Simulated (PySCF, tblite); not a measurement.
# C₃H₅N₃: bond homolysis

What do calculations give for the bond homolysis of C₃H₅N₃ (`Cn1nccn1`)?

Programs: tblite 0.8.0 and PySCF 2.14.0, with routines of our own; each step states its level. All values are computed. Atoms count from 0.

## (1) The system as given

11 atoms, charge 0, multiplicity 1; geometry from: start built from the parent or by distance geometry.

## (2) Optimising the geometry with GFN2-xTB

Job settings and geometry (Å):

```
{"job": {"kind": "relax", "xc": "GFN2-xTB", "basis": "xTB"}, "charge": 0, "multiplicity": 1}
C     -1.831300    -0.092400     0.189100
N     -0.423400    -0.057300     0.033900
N      0.480600    -1.063000     0.169200
C      1.722000    -0.601700    -0.056500
C      1.593700     0.744600    -0.275600
N      0.268400     1.015600    -0.224900
H     -2.196300    -0.570200     1.113200
H     -2.273600     0.952700     0.195100
H     -2.330500    -0.586400    -0.686600
H      2.632100    -1.193800    -0.005300
H      2.369200     1.457200    -0.503600
```

The run is started by

```sh
$ OMP_NUM_THREADS=1 python redox_run.py task.json out
```

The driver reads the jobs from task.json and runs them one after another.

The program printed:

```text
step      E/eV     max force
  0    -481.54289    4.332
  1    -481.87772    0.906
  2    -481.93906    0.793
  3    -482.01405    0.835
  4    -482.05285    0.734
  5    -482.08000    0.455
  6    -482.09534    0.309
  7    -482.10496    0.255
  8    -482.10819    0.129
  9    -482.10917    0.105
 10    -482.11002    0.096
 11    -482.11120    0.146
 12    -482.11212    0.119
 13    -482.11255    0.061
 14    -482.11274    0.048
 15    -482.11292    0.055
 16    -482.11312    0.041
 17    -482.11328    0.041
 18    -482.11341    0.040
 19    -482.11354    0.038
 20    -482.11367    0.032
 21    -482.11374    0.018
 22    -482.11377    0.012
 23    -482.11378    0.008
```

Relaxation path:

```
step  energy from step 0 (eV)  largest force (eV/Å)
   0                   0.0000                4.3320
   1                  -0.3348                0.9057
   2                  -0.3962                0.7926
   3                  -0.4712                0.8346
   4                  -0.5100                0.7337
   5                  -0.5371                0.4551
   6                  -0.5525                0.3085
   7                  -0.5621                0.2549
   8                  -0.5653                0.1292
   9                  -0.5663                0.1047
  10                  -0.5671                0.0963
  11                  -0.5683                0.1462
  12                  -0.5692                0.1193
  13                  -0.5697                0.0607
  14                  -0.5698                0.0475
  15                  -0.5700                0.0546
  16                  -0.5702                0.0410
  17                  -0.5704                0.0406
  18                  -0.5705                0.0397
  19                  -0.5707                0.0379
  20                  -0.5708                0.0323
  21                  -0.5709                0.0179
  22                  -0.5709                0.0121
  23                  -0.5709                0.0083
```

Close pairs (by a distance rule), those that changed most:

```
 bond  before (Å)  after (Å)  change (Å)
N1–N2       1.359      1.310      -0.049
C0–H7       1.135      1.088      -0.047
C0–H8       1.123      1.091      -0.031
C4–N5       1.354      1.326      -0.028
C3–C4       1.370      1.396      +0.026
N2–C3       1.343      1.326      -0.018
C3–H9       1.087      1.070      -0.017
C0–N1       1.417      1.431      +0.014
```

The next job starts from the end point, and lists it.

## (3) Infrared spectrum with GFN2-xTB

Job settings and geometry (Å):

```
{"job": {"kind": "ir", "xc": "GFN2-xTB", "basis": "xTB"}, "charge": 0, "multiplicity": 1}
C     -1.792211    -0.084494     0.169635
N     -0.368842    -0.019034     0.039249
N      0.403964    -1.068933     0.169847
C      1.631128    -0.610119    -0.031919
C      1.539669     0.759490    -0.288361
N      0.258929     1.097662    -0.235239
H     -2.052659    -0.605574     1.090387
H     -2.174086     0.933591     0.189716
H     -2.225374    -0.624754    -0.674070
H      2.486385    -1.250755     0.014810
H      2.303944     1.478261    -0.495983
```

The program printed:

```text
mode    cm-1     km/mol
  1     -11.4      0.03
  2     231.8      5.67
  3     338.4      5.41
  4     643.3      0.01
  5     650.1      8.61
  6     719.0      0.90
  7     828.5      5.66
  8     838.6      0.02
  9     941.8     12.21
 10     981.7     16.30
 11    1026.9     14.06
 12    1092.5     25.91
 13    1099.4      2.16
 14    1116.6      4.33
 15    1325.7      5.09
 16    1352.7     44.30
 17    1362.7     34.89
 18    1386.4      4.16
 19    1404.4      2.06
 20    1437.9     12.10
 21    1461.3      7.16
 22    1483.5     42.50
 23    2989.0     12.72
 24    3018.0     10.96
 25    3051.3      2.79
 26    3190.9     11.28
 27    3201.6     25.51
ZPE 222.420  H(298)-E 239.094  G(298)-E 145.734 kJ/mol  S 313.13 J/(mol K)
```

The strongest bands and the atoms that carry them (share of the mass-weighted mode):

```
cm⁻¹  km/mol                                atoms
 982    16.3  H10 28 %, H9 28 %, N5 19 %, N2 18 %
1027    14.1            H7 30 %, C0 14 %, H6 14 %
1092    25.9  N2 18 %, N5 17 %, H10 17 %, H9 11 %
1353    44.3                     N1 48 %, C4 12 %
1363    34.9                     N1 49 %, C3 10 %
1484    42.5   C3 27 %, C4 26 %, N2 19 %, N5 19 %
2989    12.7                              H8 88 %
3202    25.5                    H10 50 %, H9 41 %
```

## (4) Relaxing the molecule at PBE0-D3(BJ)/def2-SVP

The job, as its differences from that of step 3:

```diff
@@ -1,2 +1,2 @@
-{"job": {"kind": "ir", "xc": "GFN2-xTB", "basis": "xTB"}, "charge": 0, "multiplicity": 1}
+{"job": {"xc": "PBE0", "basis": "def2-SVP", "d3": "d3bj", "grid": 1, "kind": "geom"}, "charge": 0, "multiplicity": 1}
 C     -1.792211    -0.084494     0.169635
```

The program printed:

```text
step   0  E = -281.02847792  max force = 0.012239
step   1  E = -281.02946442  max force = 0.002893
step   2  E = -281.02948117  max force = 0.000449
step   3  E = -281.02948202  max force = 0.000157
optimisation converged
```

Run time: 8.8 s. Hardware: 1 thread of AMD EPYC 9R45, shared host.

Step by step:

```
step  energy from step 0 (eV)  largest force component (eV/Å)
   0                   0.0000                          0.6294
   1                  -0.0268                          0.1488
   2                  -0.0273                          0.0231
   3                  -0.0273                          0.0081
```

Close pairs (by a distance rule), those that changed most:

```
  bond  before (Å)  after (Å)  change (Å)
 C3–H9       1.070      1.088      +0.018
C4–H10       1.070      1.088      +0.018
 C0–N1       1.431      1.440      +0.009
 C0–H8       1.091      1.100      +0.008
 C0–H6       1.090      1.098      +0.008
 C0–H7       1.088      1.095      +0.008
 C3–C4       1.396      1.404      +0.007
 N1–N5       1.310      1.315      +0.005
```

The next job starts from the end point, and lists it.

```
                         at the end point                value
  point group (found at 0.08 Å tolerance)                   C1
rotational constants (GHz, main isotopes)  9.378, 3.937, 2.823
                        dipole moment (D)                 0.59
```

## (5) Harmonic vibrations (C3H5N3): PBE0-D3(BJ)/def2-SVP

Job settings and geometry (Å):

```
{"job": {"xc": "PBE0", "basis": "def2-SVP", "d3": "d3bj", "grid": 2, "kind": "hessian"}, "charge": 0, "multiplicity": 1}
C     -1.796504    -0.086582     0.162829
N     -0.362909    -0.012552     0.047068
N      0.399089    -1.074327     0.183701
C      1.629324    -0.613608    -0.023768
C      1.541122     0.762196    -0.288235
N      0.258838     1.111006    -0.236735
H     -2.062968    -0.621833     1.083272
H     -2.180739     0.938377     0.195147
H     -2.225080    -0.617343    -0.699776
H      2.495610    -1.269507     0.027620
H      2.317908     1.492798    -0.502267
```

The program printed:

```text
coarse grid: 9544 points
cycle   1  E = -280.9536129850  dE =  1.101e+00  |g| = 4.537e-01  |ddm| = 3.692e+00
cycle   2  E = -280.8834115025  dE =  7.020e-02  |g| = 7.552e-01  |ddm| = 9.782e-01
cycle   3  E = -280.9978727880  dE = -1.145e-01  |g| = 7.378e-02  |ddm| = 6.218e-01
cycle   4  E = -280.9986798654  dE = -8.071e-04  |g| = 4.825e-02  |ddm| = 1.123e-01
cycle   5  E = -280.9992267526  dE = -5.469e-04  |g| = 9.761e-03  |ddm| = 4.446e-02
cycle   6  E = -280.9992455369  dE = -1.878e-05  |g| = 2.502e-03  |ddm| = 9.223e-03
cycle   7  E = -280.9992470565  dE = -1.520e-06  |g| = 4.918e-04  |ddm| = 2.380e-03
final grid: 93464 points
cycle   8  E = -281.0294779412  dE = -1.858e-05  |g| = 5.667e-03  |ddm| = 1.877e-02
cycle   9  E = -281.0294761144  dE =  1.827e-06  |g| = 6.390e-03  |ddm| = 1.173e-02
cycle  10  E = -281.0294857707  dE = -9.656e-06  |g| = 1.760e-03  |ddm| = 6.900e-03
cycle  11  E = -281.0294865176  dE = -7.469e-07  |g| = 1.350e-04  |ddm| = 1.623e-03
cycle  12  E = -281.0294865203  dE = -2.720e-09  |g| = 6.605e-05  |ddm| = 1.198e-04
cycle  13  E = -281.0294865212  dE = -8.930e-10  |g| = 1.724e-05  |ddm| = 5.717e-05
cycle  14  E = -281.0294865213  dE = -5.923e-11  |g| = 6.258e-06  |ddm| = 1.947e-05
converged SCF energy = -281.0294865213

mode    cm-1
  1     -32.9
  2     235.6
  3     396.4
  4     689.1
  5     711.4
  6     753.3
  7     842.4
  8     909.0
  9     991.7
 10    1023.8
 11    1064.2
 12    1115.5
 13    1136.3
 14    1207.5
 15    1351.0
 16    1400.0
 17    1426.9
 18    1453.3
 19    1469.3
 20    1486.5
 21    1494.7
 22    1549.5
 23    3081.7
 24    3180.3
 25    3225.6
 26    3283.9
 27    3300.6
ZPE 232.150  H(298)-E 248.208  G(298)-E 156.867 kJ/mol  S 306.36 J/(mol K)
```

Run time: 81 s. Hardware: 1 thread of AMD EPYC 9R45, shared host; peak memory 1.6 GiB.

Zero-point energy 232.15 kJ/mol (xTB gave 222.42). The log holds an imaginary mode, so this geometry is no minimum and the value is not that of one.

## (6) Single point (C3H5N3): M06-2X/def2-TZVP

Geometry: PBE0-D3(BJ)/def2-SVP.

The job, as its differences from that of step 5:

```diff
@@ -1,2 +1,2 @@
-{"job": {"xc": "PBE0", "basis": "def2-SVP", "d3": "d3bj", "grid": 2, "kind": "hessian"}, "charge": 0, "multiplicity": 1}
+{"job": {"kind": "sp", "xc": "M06-2X", "basis": "def2-TZVP", "grid": 3}, "charge": 0, "multiplicity": 1}
 C     -1.796504    -0.086582     0.162829
```

The program printed:

```text
coarse grid: 43264 points
cycle   1  E = -281.4810208236  dE =  1.405e+00  |g| = 4.883e-01  |ddm| = 2.623e+00
cycle   2  E = -281.4550881684  dE =  2.593e-02  |g| = 6.512e-01  |ddm| = 6.187e-01
cycle   3  E = -281.5325001941  dE = -7.741e-02  |g| = 5.881e-02  |ddm| = 3.325e-01
cycle   4  E = -281.5330110006  dE = -5.108e-04  |g| = 4.089e-02  |ddm| = 7.410e-02
cycle   5  E = -281.5333898888  dE = -3.789e-04  |g| = 8.777e-03  |ddm| = 2.855e-02
cycle   6  E = -281.5334063544  dE = -1.647e-05  |g| = 1.917e-03  |ddm| = 7.706e-03
cycle   7  E = -281.5334075430  dE = -1.189e-06  |g| = 8.838e-04  |ddm| = 2.466e-03
final grid: 133104 points
cycle   8  E = -281.5345073709  dE = -7.762e-06  |g| = 1.240e-03  |ddm| = 1.397e-02
cycle   9  E = -281.5345074608  dE = -8.982e-08  |g| = 1.214e-03  |ddm| = 1.992e-03
cycle  10  E = -281.5345077319  dE = -2.712e-07  |g| = 1.771e-04  |ddm| = 8.286e-04
cycle  11  E = -281.5345077380  dE = -6.023e-09  |g| = 1.136e-04  |ddm| = 1.998e-04
cycle  12  E = -281.5345077405  dE = -2.544e-09  |g| = 2.423e-05  |ddm| = 8.256e-05
converged SCF energy = -281.5345077405
```

Wall time 14 s (1 thread of AMD EPYC 9R45, shared host); peak memory 0.74 GiB.

## (7) Relaxing the molecule with GFN2-xTB

This step treats C3H4N3 radical, labelled `[CH2]n1nccn1` (the label fixes atoms and charge, not where charge and spin sit).

Job settings and geometry (Å):

```
{"job": {"kind": "relax", "xc": "GFN2-xTB", "basis": "xTB"}, "charge": 0, "multiplicity": 2}
C     -1.780300    -0.092700     0.157500
N     -0.373600    -0.003900     0.024100
N      0.416500    -1.081900     0.186900
C      1.626800    -0.599000    -0.044400
C      1.537900     0.758400    -0.276900
N      0.247800     1.109300    -0.245500
H     -2.180300     0.944200     0.184100
H     -2.213600    -0.608300    -0.694800
H      2.504600    -1.276300     0.026400
H      2.308600     1.490100    -0.497000
```

The program printed:

```text
step      E/eV     max force
  0    -465.63849    3.041
  1    -465.85117    1.694
  2    -465.93883    1.092
  3    -466.06041    0.772
  4    -466.10237    0.585
  5    -466.13727    0.570
  6    -466.17151    0.532
  7    -466.20331    0.508
  8    -466.23061    0.518
  9    -466.26920    0.547
 10    -466.32207    0.634
 11    -466.36948    0.673
 12    -466.37831    1.140
 13    -466.40485    0.346
 14    -466.41359    0.283
 15    -466.44013    0.196
 16    -466.44559    0.198
 17    -466.44988    0.136
 18    -466.45218    0.110
 19    -466.45354    0.096
 20    -466.45440    0.089
 21    -466.45534    0.090
 22    -466.45620    0.087
 23    -466.45690    0.073
 24    -466.45737    0.061
 25    -466.45772    0.069
 26    -466.45807    0.062
 27    -466.45846    0.057
 28    -466.45883    0.051
 29    -466.45908    0.043
 30    -466.45921    0.027
 31    -466.45927    0.021
 32    -466.45930    0.018
 33    -466.45932    0.011
 34    -466.45932    0.009
```

Along the way: (not every step is listed)

```
step  energy from step 0 (eV)  largest force (eV/Å)
   0                   0.0000                3.0413
   1                  -0.2127                1.6940
   2                  -0.3003                1.0917
   3                  -0.4219                0.7722
   4                  -0.4639                0.5846
   5                  -0.4988                0.5697
   6                  -0.5330                0.5324
   7                  -0.5648                0.5078
   8                  -0.5921                0.5183
  10                  -0.6836                0.6345
  12                  -0.7398                1.1399
  14                  -0.7751                0.2828
  16                  -0.8071                0.1980
  18                  -0.8137                0.1104
  20                  -0.8159                0.0891
  22                  -0.8177                0.0866
  24                  -0.8189                0.0608
  26                  -0.8196                0.0615
  28                  -0.8203                0.0513
  29                  -0.8206                0.0426
  30                  -0.8207                0.0266
  31                  -0.8208                0.0208
  32                  -0.8208                0.0179
  33                  -0.8208                0.0108
  34                  -0.8208                0.0087
```

Close pairs (by a distance rule), those that changed most:

```
 bond  before (Å)  after (Å)  change (Å)
C0–N1       1.416      1.325      -0.091
C3–H8       1.111      1.070      -0.041
C0–H6       1.112      1.071      -0.041
N1–N5       1.303      1.336      +0.033
C3–C4       1.380      1.408      +0.028
C4–N5       1.337      1.321      -0.017
C0–H7       1.086      1.071      -0.016
C4–H9       1.085      1.070      -0.015
```

The next job starts from the end point, and lists it.

## (8) Vibrational analysis with GFN2-xTB

Job settings and geometry (Å):

```
{"job": {"kind": "ir", "xc": "GFN2-xTB", "basis": "xTB"}, "charge": 0, "multiplicity": 2}
C     -1.717681     0.037331    -0.079856
N     -0.393467     0.055256    -0.106924
N      0.349665    -1.053623    -0.066919
C      1.596344    -0.620228    -0.111374
C      1.575676     0.785974    -0.179972
N      0.316601     1.184528    -0.175572
H     -2.237017     0.972831    -0.114070
H     -2.212118    -0.910591    -0.022565
H      2.428440    -1.292174    -0.094102
H      2.387981     1.480462    -0.228118
```

The program printed:

```text
mode    cm-1     km/mol
  1     268.4      7.74
  2     368.4      5.03
  3     474.2      0.02
  4     608.9     50.14
  5     611.9      0.00
  6     669.4     26.52
  7     757.8      1.48
  8     807.4      8.41
  9     826.5      0.00
 10     911.9      0.11
 11     954.7     36.11
 12     956.8      0.59
 13    1076.4      5.14
 14    1106.2      7.24
 15    1215.7     24.40
 16    1308.3      2.29
 17    1319.0     13.33
 18    1391.9     25.68
 19    1476.9     76.34
 20    1497.9     13.23
 21    3156.4     11.30
 22    3190.2      6.20
 23    3200.2     17.41
 24    3222.0      1.03
ZPE 187.678  H(298)-E 202.754  G(298)-E 114.912 kJ/mol  S 294.62 J/(mol K)
```

The strongest bands and the atoms that carry them (share of the mass-weighted mode):

```
cm⁻¹  km/mol                               atoms
 609    50.1           H7 38 %, H6 38 %, C0 22 %
 669    26.5           N1 54 %, N5 19 %, N2 19 %
 955    36.1  H7 19 %, H6 19 %, N5 17 %, N2 14 %
1216    24.4           N1 45 %, N2 14 %, N5 14 %
1319    13.3  C3 31 %, C4 31 %, N2 10 %, N5 10 %
1392    25.7  C4 28 %, C3 28 %, N5 19 %, N2 19 %
1477    76.3  C3 26 %, C4 26 %, N2 19 %, N5 19 %
3200    17.4                    H8 52 %, H9 39 %
```

## (9) Geometry optimisation at PBE0-D3(BJ)/def2-SVP

This step treats C3H4N3 radical, labelled `[CH2]n1nccn1` (the label fixes atoms and charge, not where charge and spin sit).

The job, as its differences from that of step 8:

```diff
@@ -1,2 +1,2 @@
-{"job": {"kind": "ir", "xc": "GFN2-xTB", "basis": "xTB"}, "charge": 0, "multiplicity": 2}
+{"job": {"xc": "PBE0", "basis": "def2-SVP", "d3": "d3bj", "grid": 1, "kind": "geom"}, "charge": 0, "multiplicity": 2}
 C     -1.717681     0.037331    -0.079856
```

The program printed:

```text
step   0  E = -280.36924206  max force = 0.044889
step   1  E = -280.37159626  max force = 0.003729
step   2  E = -280.37162903  max force = 0.000796
step   3  E = -280.37163044  max force = 0.000053
optimisation converged
```

Wall time 12 s (1 thread of AMD EPYC 9R45, shared host).

Step by step:

```
step  energy from step 0 (eV)  largest force component (eV/Å)
   0                   0.0000                          2.3083
   1                  -0.0641                          0.1918
   2                  -0.0650                          0.0409
   3                  -0.0650                          0.0027
```

Distances of close pairs at the start and the end, largest changes first:

```
 bond  before (Å)  after (Å)  change (Å)
C0–N1       1.325      1.365      +0.040
C3–H8       1.070      1.088      +0.018
C4–H9       1.070      1.088      +0.018
C0–H6       1.071      1.086      +0.015
C0–H7       1.071      1.086      +0.015
N1–N5       1.336      1.331      -0.005
N1–N2       1.335      1.331      -0.004
N2–C3       1.321      1.324      +0.004
```

The next job starts from the end point, and lists it.

```
                         at the end point                value
  point group (found at 0.08 Å tolerance)                  C2v
rotational constants (GHz, main isotopes)  9.491, 4.270, 2.945
                        dipole moment (D)                 0.21
                                     ⟨S²⟩                0.760
```

## (10) Harmonic vibrations (C3H4N3 radical, [CH2]n1nccn1): PBE0-D3(BJ)/def2-SVP

Job settings and geometry (Å):

```
{"job": {"xc": "PBE0", "basis": "def2-SVP", "d3": "d3bj", "grid": 2, "kind": "hessian"}, "charge": 0, "multiplicity": 2}
C     -1.741754     0.039204    -0.079529
N     -0.377283     0.056684    -0.106965
N      0.349334    -1.057485    -0.060079
C      1.599146    -0.622113    -0.107455
C      1.579721     0.785452    -0.184015
N      0.318339     1.188901    -0.182168
H     -2.248142     0.998948    -0.119808
H     -2.221281    -0.933173    -0.018670
H      2.439359    -1.312975    -0.086084
H      2.400550     1.497493    -0.238198
```

The program printed:

```text
coarse grid: 8928 points
cycle   1  E = -280.2858900309  dE =  1.153e+00  |g| = 3.419e-01  |ddm| = 2.580e+00
cycle   2  E = -280.2251949560  dE =  6.070e-02  |g| = 5.460e-01  |ddm| = 7.244e-01
cycle   3  E = -280.3400427225  dE = -1.148e-01  |g| = 5.001e-02  |ddm| = 4.274e-01
cycle   4  E = -280.3408226848  dE = -7.800e-04  |g| = 4.130e-02  |ddm| = 9.211e-02
cycle   5  E = -280.3418090435  dE = -9.864e-04  |g| = 1.155e-02  |ddm| = 4.369e-02
cycle   6  E = -280.3419297315  dE = -1.207e-04  |g| = 3.636e-03  |ddm| = 1.958e-02
cycle   7  E = -280.3419454609  dE = -1.573e-05  |g| = 1.934e-03  |ddm| = 9.182e-03
cycle   8  E = -280.3419482052  dE = -2.744e-06  |g| = 6.099e-04  |ddm| = 3.117e-03
final grid: 88088 points
cycle   9  E = -280.3716405702  dE = -2.043e-05  |g| = 4.030e-03  |ddm| = 1.324e-02
cycle  10  E = -280.3716391842  dE =  1.386e-06  |g| = 4.529e-03  |ddm| = 8.510e-03
cycle  11  E = -280.3716486147  dE = -9.430e-06  |g| = 1.050e-03  |ddm| = 4.598e-03
cycle  12  E = -280.3716491392  dE = -5.245e-07  |g| = 1.784e-04  |ddm| = 1.013e-03
cycle  13  E = -280.3716491531  dE = -1.391e-08  |g| = 5.845e-05  |ddm| = 2.033e-04
cycle  14  E = -280.3716491550  dE = -1.890e-09  |g| = 1.797e-05  |ddm| = 7.311e-05
cycle  15  E = -280.3716491551  dE = -1.637e-10  |g| = 8.656e-06  |ddm| = 2.320e-05
cycle  16  E = -280.3716491552  dE = -3.615e-11  |g| = 2.833e-06  |ddm| = 8.957e-06
converged SCF energy = -280.3716491552

mode    cm-1
  1     273.5
  2     405.2
  3     414.5
  4     427.4
  5     669.6
  6     733.1
  7     799.7
  8     840.3
  9     905.8
 10     985.6
 11    1007.2
 12    1010.7
 13    1102.9
 14    1208.9
 15    1337.4
 16    1369.5
 17    1396.3
 18    1470.7
 19    1510.1
 20    1561.5
 21    3234.1
 22    3283.2
 23    3299.4
 24    3394.7
ZPE 195.238  H(298)-E 210.281  G(298)-E 122.367 kJ/mol  S 294.86 J/(mol K)
```

Run time: 2.1 min. Hardware: 1 thread of AMD EPYC 9R45, shared host; peak memory 1.8 GiB.

Zero-point energy 195.24 kJ/mol (xTB gave 187.68).

(Continued in part 2 of 2.)
